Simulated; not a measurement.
in.yaml

```yaml
crystal:
  periodic: [false, false, false]
  atoms:
    - {symbol: B, position_ang: [0.000000, 0.000000, 0.000000]}
    - {symbol: Ga, position_ang: [0.000000, 0.000000, 3.242000]}
basis:
  gaussian: {orbitals: cc-pVDZ}
magnetization: {spin_polarized: false, initial_magnetization: 2}
correlation: {method: fic_mrcisd_q, electrons: outside_noble_gas, active_space: {window: {electrons: 4, orbitals: 4}}}
```

```sh
$ dft run in.yaml --threads 1 --pin off --events-out ev --progress --plain --max-ram 2393MiB
```

Problem. Roughly how long does this take on 1 thread of Arm Neoverse V2, shared host, and how much host memory?

Solution. 7 s wall and 0.1 GiB.

```
457 factors; integrals over basis functions are off by at most 6.5e-4 eV
mean field evaluation 1: about -52999.6180 eV, gradient 3.0e0 eV
mean field evaluation 2: about -52999.6297 eV, gradient 3.0e0 eV
mean field evaluation 4: about -52999.8913 eV, gradient 1.2e0 eV
mean field evaluation 8: about -52999.9673 eV, gradient 9.0e-1 eV
mean field evaluation 16: about -53000.2557 eV, gradient 2.1e-3 eV
mean field evaluation 32: about -53000.2153 eV, gradient 1.0e0 eV
mean field evaluation 64: about -53000.2002 eV, gradient 2.1e-6 eV
mean field evaluation 96: about -53000.2042 eV, gradient 5.8e-1 eV
mean field evaluation 128: about -53000.0228 eV, gradient 1.3e0 eV
mean field evaluation 160: about -53000.2096 eV, gradient 1.9e0 eV
...
mean field -53000.25565977 eV, -1947.7234706329 hartree, gradient 3.7e-6 eV, S^2 2.000000; 20 other end points of the search recorded, 0 dependent functions left out
reference -53000.25565977 eV, -1947.7234706329 hartree; 19, 17 occupied and 22, 24 virtual orbitals, 457 factors
state -53000.75292915 eV, -1947.7417449455 hartree
...
state -53000.75292915 eV, -1947.7417449455 hartree; corrected -53003.56996061 eV, -1947.8452689424 hartree
state -53000.74951897 eV, -1947.7416196238 hartree
...
state -53000.74951897 eV, -1947.7416196238 hartree; corrected -53003.60738140 eV, -1947.8466441309 hartree
state -53000.74951897 eV, -1947.7416196238 hartree; corrected -53003.60738140 eV, -1947.8466441309 hartree
state -53000.60207931 eV, -1947.7362013161 hartree
...
state -53000.60207931 eV, -1947.7362013161 hartree; corrected -53003.63939461 eV, -1947.8478205947 hartree
state -53000.60207931 eV, -1947.7362013161 hartree; corrected -53003.63939461 eV, -1947.8478205947 hartree
state -53000.54626476 eV, -1947.7341501693 hartree
...
contracted CI cycle   3: correlation -2.59444679 eV, -0.0953441608 hartree, residual 6.80e-1 eV
contracted CI cycle   4: correlation -2.61586792 eV, -0.0961313729 hartree, residual 3.80e-1 eV
contracted CI cycle   5: correlation -2.62687852 eV, -0.0965360049 hartree, residual 3.46e-1 eV
contracted CI cycle   6: correlation -2.63448709 eV, -0.0968156147 hartree, residual 2.09e-1 eV
contracted CI cycle   7: correlation -2.63593166 eV, -0.0968687018 hartree, residual 7.25e-2 eV
contracted CI cycle   8: correlation -2.63609683 eV, -0.0968747719 hartree, residual 3.08e-2 eV
contracted CI cycle   9: correlation -2.63612789 eV, -0.0968759131 hartree, residual 1.22e-2 eV
contracted CI cycle  10: correlation -2.63613399 eV, -0.0968761371 hartree, residual 5.05e-3 eV
contracted CI cycle  11: correlation -2.63613503 eV, -0.0968761755 hartree, residual 2.37e-3 eV
contracted CI cycle  12: correlation -2.63613527 eV, -0.0968761844 hartree, residual 1.13e-3 eV
state -53000.54626476 eV, -1947.7341501693 hartree; corrected -53003.55005787 eV, -1947.8445375302 hartree
state -53000.60207931 eV, -1947.7362013161 hartree; corrected -53003.63939461 eV, -1947.8478205947 hartree
the orbitals are reached from a further start. From the first start the search ends at -53000.75278181 eV, -1947.7417395310 hartree
WARN: the results are in doubt because another end's mean lies 0.151 eV lower, and its corrected mean 0.069 eV higher
Total energy: -53003.63939461 eV, -1947.8478205947 hartree
In doubt: another end's mean lies 0.151 eV lower, and its corrected mean 0.069 eV higher
```
